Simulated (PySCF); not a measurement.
**[NO2]+ (SMILES O=[N+]=O): levels of theory compared**

We compute a comparison of 6 runs (M06-L/def2-TZVPPD, TPSS/def2-TZVPPD, r2SCAN/def2-TZVPPD, revPBE/def2-TZVPPD, wB97M-V/def2-TZVPPD, wB97X/def2-TZVPPD) of [NO2]+. Input form: a Python script.

Program for the calculation: PySCF 2.14.0.

1 further run of the same task is left out (set aside as unsound or not needed).

**1. The structure to begin with**

The species is [NO2]+ (3 atoms), meant as a singlet with charge +1. SMILES: `O=[N+]=O`. The coordinates come from a PBE0-D4/def2-TZVP relaxation.

Bond lengths: O1–N2 1.110 Å, N2–O3 1.110 Å. Angles: O1–N2–O3 180.0°.

**2. A single-point energy at M06-L/def2-TZVPPD (run 1)**

The input, job.py:

```python
from pyscf import gto, dft

molecule = gto.M(
    atom=[
    ('O', (-0.572980, 0.927020, -0.209580)),
    ('N', (-0.000010, -0.000010, -0.000000)),
    ('O', (0.572990, -0.927010, 0.209580)),
],
    basis='def2-tzvppd',
    max_memory=1860,
    charge=1,
    verbose=4,
)

mf = dft.RKS(molecule, xc='m06-l')
mf.grids.level = 5
mf.conv_tol = 1e-10
mf.kernel()
if not mf.converged:
    mf = mf.newton().run(mf.mo_coeff, mf.mo_occ)

energy = mf.e_tot
print('E = %.10f Eh' % energy)
```

Started as:

```console
$ OMP_NUM_THREADS=1 python job.py
```

Log:

```text
PySCF version 2.14.0

[INPUT] num. atoms = 3
[INPUT] num. electrons = 22
[INPUT] charge = 1
[INPUT] spin (= nelec alpha-beta = 2S) = 0
[INPUT] symmetry False subgroup None
[INPUT] Mole.unit = angstrom
[INPUT] Symbol           X                Y                Z      unit          X                Y                Z       unit  Magmom
[INPUT]  1 O     -0.572980000000   0.927020000000  -0.209580000000 AA   -1.082775274853   1.751813911994  -0.396048801186 Bohr   0.0
[INPUT]  2 N     -0.000010000000  -0.000010000000   0.000000000000 AA   -0.000018897261  -0.000018897261   0.000000000000 Bohr   0.0
[INPUT]  3 O      0.572990000000  -0.927010000000   0.209580000000 AA    1.082794172115  -1.751795014733   0.396048801186 Bohr   0.0

[... 60 lines left out ...]
converged SCF energy = -204.814369247587
E = -204.8143692476 Eh
```

Run time: 26 s. Hardware: 1 thread of Arm Neoverse V1, shared host; peak memory 0.65 GiB.

**3. The energy at TPSS/def2-TZVPPD (run 2)**

The input, input.py:

```python
from pyscf import gto, dft

mol = gto.M(
    atom=[
    ('O', (-0.572980, 0.927020, -0.209580)),
    ('N', (-0.000010, -0.000010, -0.000000)),
    ('O', (0.572990, -0.927010, 0.209580)),
],
    verbose=4,
    max_memory=1860,
    charge=1,
    spin=0,
    basis='def2-tzvppd',
)

ks = dft.RKS(mol)
ks.xc = 'tpss'
ks.grids.level = 5
ks.conv_tol = 1e-10
ks.kernel()
if not ks.converged:
    ks = ks.newton().run(ks.mo_coeff, ks.mo_occ)

e_tot = ks.e_tot
print(f'total energy: {e_tot:.8f} hartree')
```

Started as:

```console
$ OMP_NUM_THREADS=1 python input.py
```

Log:

```text
PySCF version 2.14.0

[INPUT] num. atoms = 3
[INPUT] num. electrons = 22
[INPUT] charge = 1
[INPUT] spin (= nelec alpha-beta = 2S) = 0
[INPUT] symmetry False subgroup None
[INPUT] Mole.unit = angstrom
[INPUT] Symbol           X                Y                Z      unit          X                Y                Z       unit  Magmom
[INPUT]  1 O     -0.572980000000   0.927020000000  -0.209580000000 AA   -1.082775274853   1.751813911994  -0.396048801186 Bohr   0.0
[INPUT]  2 N     -0.000010000000  -0.000010000000   0.000000000000 AA   -0.000018897261  -0.000018897261   0.000000000000 Bohr   0.0
[INPUT]  3 O      0.572990000000  -0.927010000000   0.209580000000 AA    1.082794172115  -1.751795014733   0.396048801186 Bohr   0.0

[... 61 lines left out ...]
converged SCF energy = -204.856719710744
total energy: -204.85671971 hartree
```

Wall time 27 s (1 thread of Arm Neoverse V1, shared host); peak memory 0.65 GiB.

**4. The energy at r2SCAN/def2-TZVPPD (run 3)**

The input, calc.py:

```python
# nitryl ion
from pyscf import gto, dft

mol = gto.M(
    atom='''
O       -0.572980       0.927020      -0.209580
N       -0.000010      -0.000010       0.000000
O        0.572990      -0.927010       0.209580
''',
    verbose=4,
    charge=1,
    basis='def2-tzvppd',
    max_memory=1860,
)

mf = dft.RKS(mol, xc='r2scan')
mf.conv_tol = 1e-10
mf.grids.level = 5
mf.kernel()
if not mf.converged:
    mf = mf.newton().run(mf.mo_coeff, mf.mo_occ)

e_final = mf.e_tot
print(f'total energy: {e_final:.8f} hartree')
```

Started as:

```console
$ OMP_NUM_THREADS=1 python calc.py
```

Log:

```text
PySCF version 2.14.0

[INPUT] num. atoms = 3
[INPUT] num. electrons = 22
[INPUT] charge = 1
[INPUT] spin (= nelec alpha-beta = 2S) = 0
[INPUT] symmetry False subgroup None
[INPUT] Mole.unit = angstrom
[INPUT] Symbol           X                Y                Z      unit          X                Y                Z       unit  Magmom
[INPUT]  1 O     -0.572980000000   0.927020000000  -0.209580000000 AA   -1.082775274853   1.751813911994  -0.396048801186 Bohr   0.0
[INPUT]  2 N     -0.000010000000  -0.000010000000   0.000000000000 AA   -0.000018897261  -0.000018897261   0.000000000000 Bohr   0.0
[INPUT]  3 O      0.572990000000  -0.927010000000   0.209580000000 AA    1.082794172115  -1.751795014733   0.396048801186 Bohr   0.0

[... 63 lines left out ...]
converged SCF energy = -204.727725626374
total energy: -204.72772563 hartree
```

Run time: 26 s. Hardware: 1 thread of Arm Neoverse V1, shared host; peak memory 0.65 GiB.

Runs 4 to 5 aren't shown in full; the table further down has their settings and results.

**5. The energy at wB97X/def2-TZVPPD (run 6)**

The input, calc.py:

```python
from pyscf import gto, dft

molecule = gto.M(
    atom='''
O       -0.572980       0.927020      -0.209580
N       -0.000010      -0.000010       0.000000
O        0.572990      -0.927010       0.209580
''',
    charge=1,
    max_memory=1860,
    verbose=3,
    basis='def2-tzvppd',
)

mf = dft.RKS(molecule, xc='wb97x')
mf.conv_tol = 1e-10
mf.grids.level = 5
mf.kernel()
if not mf.converged:
    mf = mf.newton().run(mf.mo_coeff, mf.mo_occ)

energy = mf.e_tot
print('E = %.10f Eh' % energy)
```

Started as:

```console
$ OMP_NUM_THREADS=1 python calc.py
```

Log:

```text
converged SCF energy = -204.761411923569
E = -204.7614119236 Eh
```

Wall time 21 s (1 thread of Arm Neoverse V1, shared host); peak memory 0.61 GiB.

**6. Overview of the runs**

| run | level | nlc grid | energy (Eh) | HOMO energy (eV) | LUMO energy (eV) | HOMO–LUMO gap (eV) | wall time |
| --- | --- | --- | --- | --- | --- | --- | --- |
| 1 | M06-L/def2-TZVPPD | – | -204.814369 | -19.73 | -11.49 | 8.24 | 26 s |
| 2 | TPSS/def2-TZVPPD | – | -204.856720 | -19.59 | -11.80 | 7.79 | 27 s |
| 3 | r2SCAN/def2-TZVPPD | – | -204.727726 | -19.91 | -11.74 | 8.17 | 26 s |
| 4 | revPBE/def2-TZVPPD | – | -204.785992 | -19.44 | -11.81 | 7.63 | 11 s |
| 5 | wB97M-V/def2-TZVPPD | 1 | -204.762500 | -23.41 | -8.18 | 15.23 | 47 s |
| 6 | wB97X/def2-TZVPPD | – | -204.761412 | -23.49 | -8.24 | 15.25 | 21 s |

**7. Summary of results**

| quantity | value |
| --- | --- |
| run 6: total energy | -204.76141 Eh |
| run 6: HOMO energy | -23.49 eV |
| run 6: LUMO energy | -8.24 eV |
| run 6: HOMO–LUMO gap | 15.25 eV |

What this shows: The HOMO–LUMO gap runs from 7.63 eV (revPBE/def2-TZVPPD) to 15.25 eV (wB97X/def2-TZVPPD). Totals of different functionals can't be ranked against each other. All runs together took 2.6 min, the longest 47 s.
